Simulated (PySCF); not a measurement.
Identify the unknown among the candidates.

All candidates are C4H11P.

| technique | computed result |
| --- | --- |
| Triplet | lowest triplet excitation (Tamm–Dancoff): 4.41 eV [TDA CAM-B3LYP/def2-SVPD] |
| UV, strongest line | among the 8 lowest singlet transitions: S4 at 6.20 eV (200 nm, f = 0.091) [TDDFT CAM-B3LYP/def2-SVPD] |
| Polarisability | 79.7 au [CAM-B3LYP/def2-SVPD] |
| Dipole | 3.53 D [CAM-B3LYP/def2-SVPD] |
| Rotational structure | rotational constants A, B, C: 3.781, 3.441, 3.179 GHz [GFN2-xTB] |
| UV, first state | lowest singlet excitation: 4.80 eV (258 nm, f = 0.078) [TDDFT CAM-B3LYP/def2-SVPD] |

Gas-phase values; electronic properties from PySCF, density fitting. Levels stand in brackets. Isolated species at its GFN2-xTB geometry, gas phase.

Problem. Which candidate is it?
A. `CC(C)(C)P`
B. `C=P(C)(C)C`
C. `CCPCC`
D. `CPC(C)C`

Solution. B. It is `C=P(C)(C)C`. Numbering: `[CH2:1]=[P:2]([CH3:3])([CH3:4])[CH3:5]`. The optimised geometry has point group Cs and is an asymmetric top.

The others, at the same levels:
- `CPC(C)C` fails: its computed lowest singlet excitation is 6.36 eV (195 nm, f = 0.036) (against 4.80 eV), lowest triplet excitation (Tamm–Dancoff) is 5.36 eV (against 4.41 eV) and strongest line among the 8 lowest singlet transitions is S2 at 6.60 eV (188 nm, f = 0.104) (against S4 at 6.20 eV).
- `CC(C)(C)P` fails: its computed lowest singlet excitation is 6.49 eV (191 nm, f = 0.049) (against 4.80 eV), lowest triplet excitation (Tamm–Dancoff) is 5.41 eV (against 4.41 eV) and strongest line among the 8 lowest singlet transitions is S3 at 7.23 eV (171 nm, f = 0.180) (against S4 at 6.20 eV).
- `CCPCC` fails: its computed lowest singlet excitation is 6.31 eV (197 nm, f = 0.039) (against 4.80 eV), lowest triplet excitation (Tamm–Dancoff) is 5.35 eV (against 4.41 eV) and strongest line among the 8 lowest singlet transitions is S6 at 8.01 eV (155 nm, f = 0.118) (against S4 at 6.20 eV).

Each candidate is one conformer, not necessarily the lowest. The conformers computed, where there is a choice (atom-mapped SMILES and torsion angles):
- `[CH3:1][PH:2][CH:3]([CH3:4])[CH3:5]`: C1–P2–C3–C4 75°
- `[CH3:1][C:2]([CH3:3])([CH3:4])[PH2:5]`: H–P5–C2–C1 -46°, H–P5–C2–C1 46°
- `[CH3:1][CH2:2][PH:3][CH2:4][CH3:5]`: C1–C2–P3–C4 169°, C2–P3–C4–C5 -168°

Cost: 4 timed runs behind this (TDDFT CAM-B3LYP/def2-SVPD; inputs of 16 atoms) took 29 to 64 s of wall time each, on one thread of Arm Neoverse V1 (where recorded). Some hosts were shared, so the times are rough.
